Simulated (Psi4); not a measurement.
# P2H2 (phosphanylidenephosphane) at PBE/STO-3G (sweep point 1)

What is the vertical ionisation energy of P2H2 (phosphanylidenephosphane) at PBE/STO-3G (sweep point 1)? 

The calculation is run with Psi4 1.11.

## (1) The structure to begin with

The species is P2H2 (4 atoms), meant as a singlet with charge 0. SMILES: `[H]/P=P/[H]`. The shape is that of a GFN2-xTB optimisation.

Bond lengths: P1–P2 2.016 Å, P1–H3 1.403 Å, P2–H4 1.403 Å. Angles: P1–P2–H4 94.8°, P2–P1–H3 94.8°.

## (2) The energy at PBE/STO-3G (sweep point 1)

Contents of job.inp:

```
memory 1.6 GB

molecule system {
  P     -0.024370    -1.003630     0.088350
  P      0.024420     1.003540    -0.088260
  H      1.037260    -1.067570     1.003320
  H     -1.037310     1.067660    -1.003410
  symmetry c1
}

set puream true
set scf_type pk
set dft_radial_points 99
set dft_spherical_points 590

energy_value, wavefunction = energy('pbe/STO-3G', return_wfn=True)
```

Launch:

```bash
$ psi4 -i job.inp -o job.out -n 1
```

job.out:

```text
Psi4 1.11 release

   => Loading Basis Set <=

    Name: STO-3G
    Role: ORBITAL
    Keyword: BASIS

         ---------------------------------------------------------
                                   SCF
                              RKS Reference
                        1 Threads,   1525 MiB Core
         ---------------------------------------------------------

  ==> Geometry <==

    Molecular point group: c1
    Full point group: C1

    Geometry (in Angstrom), charge = 0, multiplicity = 1:

       Center              X                  Y                   Z               Mass
    ------------   -----------------  -----------------  -----------------  -----------------
         P           -0.024393424367    -1.003587836140     0.088307836140    30.973761998420
         P            0.024396575633     1.003582163860    -0.088302163860    30.973761998420
         H            1.037236575633    -1.067527836140     1.003277836140     1.007825032230
         H           -1.037333424367     1.067702163860    -1.003452163860     1.007825032230

  Running in c1 symmetry.

  Rotational constants: A =      4.46369  B =      0.25685  C =      0.24288 [cm^-1]
  Rotational constants: A = 133818.05404  B =   7700.28263  C =   7281.29556 [MHz]
  Nuclear repulsion =   76.759456495580409

  Charge       = 0
  Multiplicity = 1
  Electrons    = 32
  Nalpha       = 16
  Nbeta        = 16

  ==> Algorithm <==

  SCF Algorithm Type is PK.
  DIIS enabled.
  MOM disabled.
  Fractional occupation disabled.
  Guess Type is SAD.
  Energy threshold   = 1.00e-06
  Density threshold  = 1.00e-06
  Integral threshold = 1.00e-12

  ==> Primary Basis <==

  Basis Set: STO-3G
    Blend: STO-3G
    Number of shells: 12
    Number of basis functions: 20
    Number of Cartesian functions: 20
    Spherical Harmonics?: true
    Max angular momentum: 1

  ==> DFT Potential <==

   => LibXC <=

    Version 7.1.2

   => Composite Functional: PBE <=

    PBE GGA Exchange-Correlation Functional

    Deriv               =              1
    GGA                 =           TRUE
    Meta                =          FALSE

    Exchange Hybrid     =          FALSE
    MP2 Hybrid          =          FALSE

   => Exchange Functionals <=

    1.0000     XC_GGA_X_PBE

   => Correlation Functionals <=

    1.0000     XC_GGA_C_PBE

   => LibXC Density Thresholds  <==

    XC_GGA_C_PBE:  1.00E-12
    XC_GGA_X_PBE:  1.00E-15

   => Molecular Quadrature <=

    Radial Scheme          =       TREUTLER
    Pruning Scheme         =           NONE
    Nuclear Scheme         =       TREUTLER

    Blocking Scheme        =         OCTREE
    BS radius alpha        =              1
    Pruning alpha          =              1
    Radial Points          =             99
    Spherical Points       =            590
    Total Points           =         215167
    Total Blocks           =           1597
    Max Points             =            256
    Max Functions          =             19
    Weights Tolerance      =       1.00E-15

  ==> Integral Setup <==

  Using in-core PK algorithm.
   Calculation information:
      Number of atoms:                   4
      Number of AO shells:              12
      Number of primitives:             36
      Number of atomic orbitals:        20
      Number of basis functions:        20

      Integral cutoff                 1.00e-12
      Number of threads:                 1

  Performing in-core PK
  Using 44310 doubles for integral storage.
  We computed 2692 shell quartets total.
  Whereas there are 3081 unique shell quartets.

  ==> DiskJK: Disk-Based J/K Matrices <==

    J tasked:                  Yes
    K tasked:                   No
    wK tasked:                  No
    Memory [MiB]:             1050
    Schwarz Cutoff:          1E-12

  Cached 100.0% of DFT collocation blocks in 0.091 [GiB].

  Minimum eigenvalue in the overlap matrix is 2.9584501184E-01.
  Reciprocal condition number of the overlap matrix is 1.5513694066E-01.
    Using symmetric orthogonalization.

  ==> Pre-Iterations <==

  SCF Guess: Superposition of Atomic Densities via on-the-fly atomic UHF (no occupation information).

   -------------------------
    Irrep   Nso     Nmo
   -------------------------
     A         20      20
   -------------------------
    Total      20      20
   -------------------------

  ==> Iterations <==

                        Total Energy        Delta E     RMS |[F,P]|

   @RKS iter SAD:  -674.96106190503633   -6.74961e+02   0.00000e+00
   @RKS iter   1:  -675.77718132076575   -8.16119e-01   4.66908e-03 ADIIS/DIIS
   @RKS iter   2:  -675.78222181920580   -5.04050e-03   2.73813e-03 ADIIS/DIIS
   @RKS iter   3:  -675.78509909466754   -2.87728e-03   4.15394e-04 ADIIS/DIIS
   @RKS iter   4:  -675.78517725575159   -7.81611e-05   3.03184e-05 DIIS
   @RKS iter   5:  -675.78517730619842   -5.04468e-08   2.79918e-05 DIIS
   @RKS iter   6:  -675.78517758939756   -2.83199e-07   6.02592e-07 DIIS
  Energy and wave function converged.

  ==> Post-Iterations <==

   Electrons on quadrature grid:
      Ntotal   =   31.9999998226 ; deviation = -1.774e-07

    Orbital Energies [Eh]
    ---------------------

    Doubly Occupied:

       1A    -75.281117     2A    -75.280984     3A     -5.981907
       4A     -5.979266     5A     -4.168326     6A     -4.168238
       7A     -4.163652     8A     -4.161835     9A     -4.160788
      10A     -4.160593    11A     -0.557128    12A     -0.412284
      13A     -0.228476    14A     -0.203942    15A     -0.119339
      16A     -0.093666

    Virtual:

      17A      0.018101    18A      0.235025    19A      0.300569
      20A      0.306036

    Final Occupation by Irrep:
              A
    DOCC [    16 ]
    NA   [    16 ]
    NB   [    16 ]

  @RKS Final Energy:  -675.78517758939756

   => Energetics <=

    Nuclear Repulsion Energy =             76.7594564955804088
    One-Electron Energy =               -1093.5129050671102959
    Two-Electron Energy =                 388.0462215337084899
    DFT Exchange-Correlation Energy =     -47.0779505515761656
    Empirical Dispersion Energy =           0.0000000000000000
    VV10 Nonlocal Energy =                  0.0000000000000000
    Total Energy =                       -675.7851775893975628

Computation Completed

Properties will be evaluated at   0.000000,   0.000000,   0.000000 [a0]

Properties computed using the SCF density matrix

 Multipole Moments:

 ------------------------------------------------------------------------------------
     Multipole            Electronic (a.u.)      Nuclear  (a.u.)        Total (a.u.)
 ------------------------------------------------------------------------------------

 L = 1.  Multiply by 2.5417464519 to convert [e a0] to [Debye]
 Dipole X            :          0.0001407           -0.0000937            0.0000470
 Dipole Y            :         -0.0001717            0.0001686           -0.0000030
 Dipole Z            :          0.0002147           -0.0001686            0.0000460
 Magnitude           :                                                    0.0000659

 ------------------------------------------------------------------------------------

	total time  =          3 seconds =       0.05 minutes

    Psi4 run time: 0:00:03.21
```

Run time: 4.8 s. Hardware: 1 thread of AMD EPYC 7R43 (Zen 3), shared host; peak memory 0.3 GiB.

## (3) The doublet cation at the same level

Contents of job.in:

```
memory 1600 MB

molecule {
  1 2
  P     -0.024370    -1.003630     0.088350
  P      0.024420     1.003540    -0.088260
  H      1.037260    -1.067570     1.003320
  H     -1.037310     1.067660    -1.003410
  units angstrom
  symmetry c1
}

set globals {
  basis                STO-3G
  reference            uks
  puream               true
  scf_type             pk
  dft_radial_points    99
  dft_spherical_points 590
  maxiter              150
}

energy('pbe')
print_variables()
```

Launch:

```bash
$ psi4 job.in job.out -n 1
```

job.out:

```text
[...]
  Running in c1 symmetry.
[...]
  Nuclear repulsion =   76.759456495580409
[...]
  Multiplicity = 2
[...]
  Nalpha       = 16
  Nbeta        = 15
[...]
    Number of basis functions: 20
[...]
   @UKS iter   1:  -675.47431777174836   -5.13256e-01   9.90961e-03 ADIIS/DIIS
[...]
   @UKS iter   8:  -675.53836463941389   -2.87669e-08   7.46662e-07 DIIS
[...]
   @S^2 Observed:                7.515981461E-01
[...]
    Orbital Energies [Eh]
    ---------------------
    Alpha Occupied:
       1A    -75.687444     2A    -75.687313     3A     -6.368202
       4A     -6.365729     5A     -4.558658     6A     -4.556916
       7A     -4.552287     8A     -4.550714     9A     -4.548534
      10A     -4.546767    11A     -0.874889    12A     -0.723429
      13A     -0.537866    14A     -0.535520    15A     -0.439998
      16A     -0.432042
    Alpha Virtual:
      17A     -0.299584    18A     -0.094074    19A     -0.013590
      20A     -0.005177
[...]
  @UKS Final Energy:  -675.53836463941389
   => Energetics <=
    Nuclear Repulsion Energy =             76.7594564955804088
    One-Electron Energy =               -1082.2243666879721786
    Two-Electron Energy =                 376.5018432201653127
    DFT Exchange-Correlation Energy =     -46.5752976671874421
    Empirical Dispersion Energy =           0.0000000000000000
    VV10 Nonlocal Energy =                  0.0000000000000000
    Total Energy =                       -675.5383646394138850
[...]
 Multipole Moments:
 ------------------------------------------------------------------------------------
     Multipole            Electronic (a.u.)      Nuclear  (a.u.)        Total (a.u.)
 ------------------------------------------------------------------------------------
 L = 1.  Multiply by 2.5417464519 to convert [e a0] to [Debye]
 Dipole X            :          0.0000868           -0.0000937           -0.0000069
 Dipole Y            :         -0.0000756            0.0001686            0.0000930
 Dipole Z            :          0.0001032           -0.0001686           -0.0000654
 Magnitude           :                                                    0.0001140
[...]
```

It took 6.9 s on 1 thread of AMD EPYC 7R43 (Zen 3), shared host; peak memory 0.3 GiB.

## (4) What came out

Level: PBE/STO-3G (sweep point 1).

| quantity | value |
| --- | --- |
| singlet P2H2: total energy | -675.78518 Eh |
| singlet P2H2: dipole moment | 0.00 D |
| singlet P2H2: HOMO energy | -2.55 eV |
| singlet P2H2: LUMO energy | 0.49 eV |
| singlet P2H2: HOMO–LUMO gap | 3.04 eV |
| doublet cation: total energy | -675.53836 Eh |
| doublet cation: HOMO energy (highest over α and β) | -11.49 eV |
| doublet cation: LUMO energy (lowest over α and β) | -10.80 eV |
| doublet cation: ⟨S²⟩ | 0.752 |
| vertical ionisation energy (to the doublet cation) | 6.716 eV |

In words: Removing an electron at fixed nuclei costs 6.72 eV (648 kJ/mol). The negative HOMO energy of the first species, 2.55 eV, lies 4.17 eV below that difference. In a minimal basis such a difference can be off by several eV, whatever the method.
